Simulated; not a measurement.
Potential energy curve for Si₂, singlet (an excited spin state: the ground state is a triplet).

Method: the program with full CI/cc-pVDZ, frozen core.

Question: Relative to R = 2.31 Å, what are the energies at R = 2.53, 2.64, 3.00, 3.95 Å?

Answer: 3.3 kcal/mol at 2.53 Å, 7.3 kcal/mol at 2.64 Å, 22.8 kcal/mol at 3.00 Å, 46.2 kcal/mol at 3.95 Å.

Energies were obtained from 1.59 to 4.33 Å; the full CI state keeps one symmetry label over the distances shown, but has a different one at 2.12, 2.17 and 4.33 Å.
